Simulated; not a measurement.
[AlClH3]- (AlH₃Cl⁻). Total charge -1; singlet. Geometry relaxed at PBE0-D4/def2-TZVPD.

Cartesian coordinates in Å:
```
Al 0.0651 -0.1446 -0.0184
Cl -0.8488 1.8839 0.2396
H 1.6355 0.0791 -0.3867
H -0.7371 -0.8827 -1.2281
H -0.1148 -0.9357 1.3935
```

Question: Estimate the harmonic wavenumbers at RKS PBE0-D4/def2-TZVPD (unscaled). Is this a minimum?

Answer: 387, 518, 518, 768, 768, 779, 1713, 1713, 1767 cm⁻¹. Yes, no mode is imaginary beyond noise. Zero-point energy 53.4 kJ/mol. Hardware: 4 threads of Arm Neoverse V2 on a shared host. Wall time 17 s.
